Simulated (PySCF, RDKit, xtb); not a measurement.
**Which structure has the formula BSiH3F?**

Only the formula BSiH3F is given (odd number of electrons). Aim: find the structure of lowest free energy at 298.15 K, then its properties.

The funnel: GFN2-xTB relaxations, single points with a density functional, relaxations at B3LYP/6-31G*, harmonic vibrations (at GFN2-xTB), and a last energy at a higher level. All values are calculated.

## (1) Possible bonding patterns

A program enumerates the bonding patterns with one Lewis structure each (two rings at most, one unusual centre or charged pair), with their diastereomers. O–O, O–halogen and N–halogen bonds and N–N–N chains are not drawn. That gives 4 candidates.

| label | SMILES | spin |
| --- | --- | --- |
| c123 | FB[SiH2] | doublet |
| c268 | [BH][SiH2]F | doublet |
| c556 | B[SiH]F | doublet |
| c855 | F[B][SiH3] | doublet |

Candidates are built by distance geometry, with a force field where one applies, in up to four conformers (letters a to d). 15 starts with atoms placed at random are added, to find patterns that the rules miss.

## (2) Cheap relaxation of all starts

All 23 starts are relaxed the same way. One of them, c226 (atoms placed at random), in full:

File start.xyz:

```xyz
6
c226
B     -0.117400    -0.663200    -0.433000
F      1.782520     0.170820     0.101030
Si     1.523230    -0.643080    -1.355120
H      0.467500    -0.113280     0.656050
H      0.356250     0.160570    -1.395260
H      1.356180    -0.575650    -0.051110
```

Run with:

```
$ xtb start.xyz --gfn 2 --opt --uhf 1
```

The program printed, shortened:

```text
* xtb version 6.7.1
[...]
          :  # basis functions                  21          :
[...]
          :  # electrons                        17          :
[...]
          :  Hamiltonian                  GFN2-xTB          :
[...]
          :  net charge                          0          :
          :  unpaired electrons                  1          :
[...]
   *** convergence criteria satisfied after 14 iterations ***
[...]
   *** GEOMETRY OPTIMIZATION CONVERGED AFTER 37 ITERATIONS ***
[...]
   *** convergence criteria satisfied after 3 iterations ***
[...]
         ::                     SUMMARY                     ::
         :::::::::::::::::::::::::::::::::::::::::::::::::::::
         :: total energy              -9.213824742084 Eh    ::
         :: gradient norm              0.000433142015 Eh/a0 ::
         :: HOMO-LUMO gap              1.000533083458 eV    ::
         ::.................................................::
         :: SCC energy                -9.259743756103 Eh    ::
         :: -> isotropic ES            0.047354551224 Eh    ::
         :: -> anisotropic ES          0.002634587076 Eh    ::
         :: -> anisotropic XC         -0.002554000187 Eh    ::
         :: -> dispersion             -0.002794704118 Eh    ::
         :: repulsion energy           0.045919014019 Eh    ::
         :: add. restraining           0.000000000000 Eh    ::
         :: total charge              -0.000000000000 e     ::
         :::::::::::::::::::::::::::::::::::::::::::::::::::::
[...]
         9        1.0000           -0.3184016              -8.6641 (HOMO)
        10                         -0.2816327              -7.6636 (LUMO)
[...]
     #   Z          covCN         q      C6AA      α(0)
     1   5 B        3.726     0.084    21.139     7.429
     2   9 F        0.704    -0.256    11.839     4.063
     3  14 Si       1.642     0.542   178.961    28.451
     4   1 H        0.931    -0.141     7.239     4.207
     5   1 H        0.929    -0.115     6.111     3.865
     6   1 H        0.929    -0.114     6.075     3.854
[...]
     #   Z sym  total        # sym  WBO       # sym  WBO       # sym  WBO
 ---------------------------------------------------------------------------
     1   5 B    3.580 --     4 H    0.952     6 H    0.896     5 H    0.896
                             3 Si   0.793
     2   9 F    1.233 --     3 Si   1.182
     3  14 Si   2.175 --     2 F    1.182     1 B    0.793
     4   1 H    0.980 --     1 B    0.952
     5   1 H    0.987 --     1 B    0.896
     6   1 H    0.987 --     1 B    0.896
 ---------------------------------------------------------------------------
[...]
molecular dipole:
                 x           y           z       tot (Debye)
 q only:        0.532      -1.049      -0.282
   full:        0.486      -0.690      -0.235       2.226
molecular quadrupole (traceless):
[...]
          | TOTAL ENERGY               -9.213824742084 Eh   |
          | GRADIENT NORM               0.000433142015 Eh/α |
          | HOMO-LUMO GAP               1.000533083458 eV   |
           -------------------------------------------------
[...]
```

## (3) Distinct minima at GFN2-xTB

21 of the 23 relaxations converged; the search merged 14 into others by its test of bonds and energy. 7 distinct structures remain:

| label | start | SMILES after | spin | energy (kcal/mol) | note |
| --- | --- | --- | --- | --- | --- |
| c556b | drawn and random | B[SiH]F | doublet | 0.0 |  |
| c123b | drawn | FB[SiH2] | doublet | 12.7 |  |
| c482 | random | [BH3][Si][F] ‡ | doublet | 13.8 |  |
| c417 | random | [F][BH2][SiH] ‡ | doublet | 29.0 |  |
| c268b | drawn | [BH][SiH2]F | doublet | 39.9 |  |
| c855a | drawn | F[B][SiH3] | doublet | 46.1 |  |
| c886 | random | B[Si].F | doublet | 83.3 | fell apart |

‡ marks the bonded skeleton alone, with all bonds drawn single: no Lewis structure was assigned that passes a check against the bond lengths.

GFN2-xTB has no spin polarisation, so it can't rank spin states and is rough for open shells.

## (4) Second filter: single points

A choice of the minima (the low ones first, few conformers of a pattern, up to a cap) and the lowest that fell apart get a single point at r2SCAN-D4/def2-SVP on the tight-binding geometry, and one at HF/STO-3G for comparison. The first, c556b:

File input.py:

```python
from pyscf import gto, dft

system = gto.Mole()
system.atom = '''
B     -1.726439     0.935138    -1.092053
F      1.304821     0.977750    -1.546434
Si    -0.107795     1.793633    -1.456637
H     -2.732234     1.539762    -1.029956
H     -1.767179    -0.225970    -0.915702
H      0.439292     3.120164    -1.729218
'''
system.spin = 1
system.basis = 'def2-svp'
system.max_memory = 3720
system.verbose = 3
system.build()

mf = dft.UKS(system)
mf.xc = 'r2scan'
mf = mf.density_fit(auxbasis='def2-universal-jkfit')
mf.conv_tol = 1e-09
mf.disp = 'd4'
mf.grids.level = 3
mf.max_cycle = 100
mf.kernel()
if not mf.converged:
    mf = mf.newton().run(mf.mo_coeff, mf.mo_occ)
for _ in range(3):
    mo, _, stable, _ = mf.stability(return_status=True)
    if stable:
        break
    mf.kernel(mf.make_rdm1(mo, mf.mo_occ))

e_tot = mf.e_tot
print('E = %.10f Eh' % e_tot)
```

Run with:

```
$ OMP_NUM_THREADS=2 python input.py
```

The program printed:

```text
WARN: HOMO -0.217222069259378 >= LUMO -0.217222069259379

converged SCF energy = -415.682915752797  <S^2> = 0.75587878  2S+1 = 2.0058702
<class 'pyscf.df.df_jk.DFUKS'> wavefunction is stable in the internal stability analysis
E = -415.6829157528 Eh
```

Wall time 40 s (2 threads of AMD EPYC 7B13 (Zen 3), shared host); peak memory 0.43 GiB.

Relative energies in kcal/mol, each column from its lowest structure that stays in one piece:

| label | SMILES | spin | GFN2-xTB | HF/STO-3G | r2SCAN-D4/def2-SVP |
| --- | --- | --- | --- | --- | --- |
| c123b | FB[SiH2] | doublet | 12.7 | 0.0 | 0.0 |
| c556b | B[SiH]F | doublet | 0.0 | 30.8 | 6.2 |
| c482 | [BH3][Si][F] ‡ | doublet | 13.8 | 27.5 | 15.5 |
| c417 | [F][BH2][SiH] ‡ | doublet | 29.0 | 38.6 | 38.3 |
| c886 | B[Si].F | doublet | 83.3 | 102.2 | 79.3 |

‡ marks the bonded skeleton alone, with all bonds drawn single: no Lewis structure was assigned that passes a check against the bond lengths.

## (5) Refinement at B3LYP/6-31G*

3 candidates are relaxed at B3LYP/6-31G* (chosen among the lowest in one piece). The first, c123b:

File start.xyz:

```xyz
6

B     -1.259474     1.588210    -0.523437
F     -1.576786     2.896921    -0.441521
Si    -0.435967     0.935026    -2.100191
H     -1.540051     0.956459     0.432700
H     -0.025767    -0.451411    -2.341124
H     -0.076778     1.677923    -3.310253
```

File run.py:

```python
# FB[SiH2]
from pyscf import gto, dft
from pyscf.geomopt.geometric_solver import kernel as optimise

mol = gto.M(
    atom='start.xyz',
    max_memory=3720,
    basis='6-31g*',
    charge=0,
    spin=1,
    verbose=3,
)

ks = dft.UKS(mol)
ks.xc = 'b3lyp'
ks = ks.density_fit(auxbasis='def2-universal-jkfit')
ks.conv_tol = 1e-09
ks.max_cycle = 100
ks.grids.level = 3
converged, mol_eq = optimise(ks, maxsteps=120, convergence_set='GAU')
print('converged:', converged)
print(mol_eq.tostring())

ks.reset(mol_eq)
mol = mol_eq
ks.kernel()
if not ks.converged:
    ks = ks.newton().run(ks.mo_coeff, ks.mo_occ)
e_final = ks.e_tot
print('E(%s) = %.9f' % ('B3LYP', e_final))
```

Run with:

```
$ OMP_NUM_THREADS=2 python run.py
```

The program printed:

```text
#|     Arguments passed to driver run_optimizer():      |#
convergence_set           GAU
maxiter                   120
----------------------------------------------------------
Custom engine selected.
Bonds will be generated from interatomic distances less than 1.20 times sum of covalent radii
18 internal coordinates being used (instead of 18 Cartesians)
Internal coordinate system (atoms numbered from 1):
Distance 1-2
Distance 1-3
Distance 1-4
Distance 3-5
Distance 3-6
Angle 2-1-4
Angle 3-1-4
Angle 1-3-6
Angle 5-3-6
Out-of-Plane 1-2-3-4
Out-of-Plane 3-1-5-6
Dihedral 2-1-3-5
Dihedral 2-1-3-6
Dihedral 4-1-3-5
Dihedral 4-1-3-6
Translation-X 1-6
Translation-Y 1-6
Translation-Z 1-6
Rotation-A 1-6
Rotation-B 1-6
Rotation-C 1-6
> ===== Optimization Info: ====
> Job type: Energy minimization
> Maximum number of optimization cycles: 120
> Initial / maximum trust radius (Angstrom): 0.100 / 0.300
> Convergence Criteria:
> Will converge when all 5 criteria are reached:
>  |Delta-E| < 1.00e-06
>  RMS-Grad  < 3.00e-04
>  Max-Grad  < 4.50e-04
>  RMS-Disp  < 1.20e-03
>  Max-Disp  < 1.80e-03
> === End Optimization Info ===

Geometry optimization cycle 1
Cartesian coordinates (Angstrom)
 Atom        New coordinates             dX        dY        dZ
   B  -1.259474   1.588210  -0.523437    0.000000  0.000000  0.000000
   F  -1.576786   2.896921  -0.441521    0.000000  0.000000  0.000000
  Si  -0.435967   0.935026  -2.100191    0.000000  0.000000  0.000000
   H  -1.540051   0.956459   0.432700    0.000000  0.000000  0.000000
   H  -0.025767  -0.451411  -2.341124    0.000000  0.000000  0.000000
   H  -0.076778   1.677923  -3.310253    0.000000  0.000000  0.000000

WARN: Mole.unit (angstrom) is changed to Bohr

WARN: HOMO -0.187186128704335 >= LUMO -0.187186128704335

converged SCF energy = -415.969337211037  <S^2> = 0.75280578  2S+1 = 2.0028038
--------------- DFUKS_Scanner gradients ---------------
         x                y                z
0 B     0.0136371605    -0.0253369017    -0.0186373850
1 F    -0.0022897165     0.0047977617     0.0030443993
2 Si    -0.0112919243     0.0116489421     0.0202085154
3 H    -0.0002824952     0.0097691346    -0.0043870949
4 H    -0.0000632108     0.0082093722    -0.0039583785
5 H     0.0003038711    -0.0091022841     0.0038441970
----------------------------------------------
cycle 1: E = -415.969337211  dE = -415.969  norm(grad) = 0.04669
Step    0 : Gradient = 1.906e-02/3.428e-02 (rms/max) Energy = -415.9693372110
Hessian Eigenvalues: 2.30000e-02 2.72193e-02 2.78336e-02 ... 1.98646e-01 2.61971e-01 5.52093e-01

Geometry optimization cycle 2
Cartesian coordinates (Angstrom)
 Atom        New coordinates             dX        dY        dZ
   B  -1.270981   1.606874  -0.509572   -0.011507  0.018664  0.013865
   F  -1.588582   2.910181  -0.427523   -0.011796  0.013260  0.013998
  Si  -0.417818   0.941875  -2.146543    0.018149  0.006849 -0.046352
   H  -1.532971   0.920596   0.436158    0.007080 -0.035863  0.003458
   H  -0.045077  -0.490740  -2.278755   -0.019310 -0.039329  0.062369
   H  -0.060264   1.715230  -3.364846    0.016514  0.037307 -0.054593
converged SCF energy = -415.972756550681  <S^2> = 0.75304827  2S+1 = 2.003046
--------------- DFUKS_Scanner gradients ---------------
         x                y                z
0 B     0.0039284744    -0.0126453750    -0.0026971271
1 F    -0.0012759297     0.0060654643     0.0001054657
2 Si    -0.0028407368     0.0064687586     0.0032876491
3 H    -0.0011449283     0.0021007292     0.0015135620
4 H     0.0002412049    -0.0007330275    -0.0001320084
5 H     0.0011063418    -0.0012698752    -0.0019628940
----------------------------------------------
cycle 2: E = -415.972756551  dE = -0.00341934  norm(grad) = 0.0172361
Step    1 : Displace = 5.081e-02/7.579e-02 (rms/max) Trust = 1.000e-01 (=) Grad = 7.037e-03/1.351e-02 (rms/max) E (change) = -415.9727565507 (-3.419e-03) Quality = 1.086
Hessian Eigenvalues: 2.29964e-02 2.72194e-02 2.78335e-02 ... 2.22815e-01 2.67796e-01 5.50750e-01

Geometry optimization cycle 3
Cartesian coordinates (Angstrom)
 Atom        New coordinates             dX        dY        dZ
   B  -1.274808   1.637540  -0.518946   -0.003827  0.030666 -0.009374
   F  -1.607457   2.926651  -0.400509   -0.018875  0.016471  0.027014
  Si  -0.411588   0.918211  -2.149339    0.006229 -0.023665 -0.002797
   H  -1.522223   0.922025   0.411176    0.010747  0.001429 -0.024982
   H  -0.037168  -0.513448  -2.288097    0.007909 -0.022708 -0.009342
   H  -0.063591   1.714104  -3.354496   -0.003327 -0.001127  0.010350
converged SCF energy = -415.973039481327  <S^2> = 0.7531009  2S+1 = 2.0030985
--------------- DFUKS_Scanner gradients ---------------
         x                y                z
0 B     0.0015885250    -0.0014336045    -0.0028941271
1 F    -0.0019465116     0.0029173418     0.0030679875
2 Si     0.0000778723    -0.0013963024     0.0005128160
3 H    -0.0006186767     0.0008657790     0.0009464287
4 H     0.0007347261    -0.0011025230    -0.0011248321
5 H     0.0001715914     0.0000644276    -0.0004447116
----------------------------------------------
cycle 3: E = -415.973039481  dE = -0.000282931  norm(grad) = 0.00649351
Step    2 : Displace = 2.740e-02/3.851e-02 (rms/max) Trust = 1.414e-01 (+) Grad = 2.651e-03/4.660e-03 (rms/max) E (change) = -415.9730394813 (-2.829e-04) Quality = 0.628
Hessian Eigenvalues: 2.29840e-02 2.72194e-02 2.78334e-02 ... 2.63482e-01 3.47238e-01 5.20221e-01

Geometry optimization cycle 4
Cartesian coordinates (Angstrom)
 Atom        New coordinates             dX        dY        dZ
   B  -1.275869   1.630776  -0.514394   -0.001061 -0.006763  0.004553
   F  -1.593379   2.922056  -0.434167    0.014079 -0.004595 -0.033658
  Si  -0.413308   0.922493  -2.147746   -0.001719  0.004282  0.001593
   H  -1.522057   0.914721   0.414736    0.000167 -0.007304  0.003560
   H  -0.043312  -0.507332  -2.277947   -0.006144  0.006116  0.010149
   H  -0.069557   1.726557  -3.345991   -0.005966  0.012453  0.008505
converged SCF energy = -415.9731745905  <S^2> = 0.75309247  2S+1 = 2.0030901
--------------- DFUKS_Scanner gradients ---------------
         x                y                z
0 B    -0.0008391182     0.0010549765     0.0014464208
1 F     0.0003959127    -0.0002701527    -0.0006454851
2 Si     0.0004388976    -0.0001926032    -0.0009244898
3 H     0.0001628106    -0.0006649649    -0.0000659184
4 H    -0.0000504656     0.0001328133     0.0000486403
5 H    -0.0000960266    -0.0000686406     0.0002531645
----------------------------------------------
cycle 4: E = -415.973174591  dE = -0.000135109  norm(grad) = 0.00249271
Step    3 : Displace = 1.794e-02/3.497e-02 (rms/max) Trust = 1.414e-01 (=) Grad = 1.018e-03/1.977e-03 (rms/max) E (change) = -415.9731745905 (-1.351e-04) Quality = 0.784
Hessian Eigenvalues: 2.29770e-02 2.72194e-02 2.78333e-02 ... 2.61827e-01 3.81347e-01 5.19901e-01

Geometry optimization cycle 5
Cartesian coordinates (Angstrom)
 Atom        New coordinates             dX        dY        dZ
   B  -1.274977   1.630930  -0.518180    0.000892  0.000154 -0.003787
   F  -1.596511   2.921510  -0.430116   -0.003132 -0.000546  0.004052
  Si  -0.413217   0.923779  -2.148997    0.000091  0.001287 -0.001250
   H  -1.521732   0.917200   0.411851    0.000325  0.002480 -0.002885
   H  -0.044683  -0.507127  -2.275114   -0.001371  0.000205  0.002833
   H  -0.066929   1.723459  -3.350379    0.002627 -0.003098 -0.004388
converged SCF energy = -415.973186126867  <S^2> = 0.75308614  2S+1 = 2.0030838
--------------- DFUKS_Scanner gradients ---------------
         x                y                z
0 B    -0.0000163400    -0.0001451417     0.0001637481
1 F     0.0000164491     0.0000219594     0.0000546392
2 Si     0.0000300790     0.0000321839    -0.0000966392
3 H    -0.0000131780     0.0000449121    -0.0000138126
4 H    -0.0000160166     0.0000054756     0.0000259801
5 H     0.0000096040     0.0000144371    -0.0000255091
----------------------------------------------
cycle 5: E = -415.973186127  dE = -1.15364e-05  norm(grad) = 0.000259728
Step    4 : Displace = 3.961e-03/6.714e-03 (rms/max) Trust = 2.000e-01 (+) Grad = 1.060e-04/2.194e-04 (rms/max) E (change) = -415.9731861269 (-1.154e-05) Quality = 1.094
Hessian Eigenvalues: 2.29175e-02 2.72195e-02 2.78314e-02 ... 2.61987e-01 3.64947e-01 5.20915e-01

Geometry optimization cycle 6
Cartesian coordinates (Angstrom)
 Atom        New coordinates             dX        dY        dZ
   B  -1.275374   1.632058  -0.519985   -0.000396  0.001128 -0.001804
   F  -1.597204   2.922610  -0.433236   -0.000693  0.001100 -0.003120
  Si  -0.413116   0.923133  -2.149366    0.000100 -0.000647 -0.000370
   H  -1.522114   0.918985   0.410715   -0.000383  0.001785 -0.001137
   H  -0.044482  -0.507786  -2.275448    0.000202 -0.000659 -0.000334
   H  -0.066465   1.722483  -3.350803    0.000464 -0.000977 -0.000424
converged SCF energy = -415.973186170231  <S^2> = 0.7530852  2S+1 = 2.0030828
--------------- DFUKS_Scanner gradients ---------------
         x                y                z
0 B     0.0000189415    -0.0000365096     0.0000177374
1 F     0.0000136168     0.0000010986     0.0000688728
2 Si    -0.0000166352     0.0000136037     0.0000217411
3 H    -0.0000063444    -0.0000083355     0.0000110248
4 H     0.0000000025    -0.0000057388    -0.0000132951
5 H     0.0000009430     0.0000131818     0.0000037998
----------------------------------------------
cycle 6: E = -415.97318617  dE = -4.33645e-08  norm(grad) = 9.22006e-05
Step    5 : Displace = 6.025e-04/8.791e-04 (rms/max) Trust = 2.828e-01 (+) Grad = 3.764e-05/7.021e-05 (rms/max) E (change) = -415.9731861702 (-4.336e-08) Quality = 0.091
Hessian Eigenvalues: 2.29175e-02 2.72195e-02 2.78314e-02 ... 2.61987e-01 3.64947e-01 5.20915e-01
Converged! =D

converged: True
B          -1.27537364        1.63205763       -0.51998452
F          -1.59720385        2.92260966       -0.43323596
Si         -0.41311639        0.92313262       -2.14936619
H          -1.52211416        0.91898492        0.41071465
H          -0.04448157       -0.50778601       -2.27544758
H          -0.06646506        1.72248274       -3.35080259

WARN: HOMO -0.179114552791334 >= LUMO -0.179114552791335

converged SCF energy = -415.97318617039  <S^2> = 0.75308513  2S+1 = 2.0030828
E(B3LYP) = -415.973186170
```

Run time: 17 s. Hardware: 2 threads of AMD EPYC 7B13 (Zen 3), shared host; peak memory 0.56 GiB.

Energy change by step (eV): 0.0000, -0.0930, -0.1007, -0.1044, -0.1047, -0.1047.

After the run. Bond lengths: B1–F2 1.333 Å, B1–Si3 1.975 Å, B1–H4 1.198 Å, Si3–H5 1.483 Å, Si3–H6 1.484 Å. Angles: F2–B1–Si3 120.4°, F2–B1–H4 118.4°, Si3–B1–H4 121.1°, B1–Si3–H5 121.7°, B1–Si3–H6 125.2°, H5–Si3–H6 113.1°.

## (6) After refinement

| label | spin | r2SCAN-D4/def2-SVP (kcal/mol) | B3LYP/6-31G*, relaxed (kcal/mol) | time |
| --- | --- | --- | --- | --- |
| c123b | doublet | 0.0 | 0.0 | 17 s |
| c556b | doublet | 6.2 | 2.6 | 23 s |
| c482 | doublet | 15.5 | 8.0 | 66 s |

c123b: Bond lengths: B1–F2 1.333 Å, B1–Si3 1.975 Å, B1–H4 1.198 Å, Si3–H5 1.483 Å, Si3–H6 1.484 Å. Angles: F2–B1–Si3 120.4°, F2–B1–H4 118.4°, Si3–B1–H4 121.1°, B1–Si3–H5 121.7°, B1–Si3–H6 125.2°, H5–Si3–H6 113.1°.

c556b: Bond lengths: B1–Si3 1.910 Å, F2–Si3 1.615 Å, B1–H4 1.195 Å, B1–H5 1.192 Å, Si3–H6 1.485 Å. Angles: B1–Si3–F2 124.2°, B1–Si3–H6 129.0°, F2–Si3–H6 106.8°, Si3–B1–H4 116.3°, Si3–B1–H5 121.7°, H4–B1–H5 122.0°.

c482: Bond lengths: B1–Si3 2.006 Å, F2–Si3 1.619 Å, B1–H4 1.267 Å, B1–H5 1.196 Å, B1–H6 1.192 Å. Angles: B1–Si3–F2 111.3°, Si3–B1–H4 67.7°, Si3–B1–H5 110.9°, Si3–B1–H6 113.3°, H4–B1–H5 113.3°, H4–B1–H6 111.9°, H5–B1–H6 125.5°.

[end of part 1 of 2]
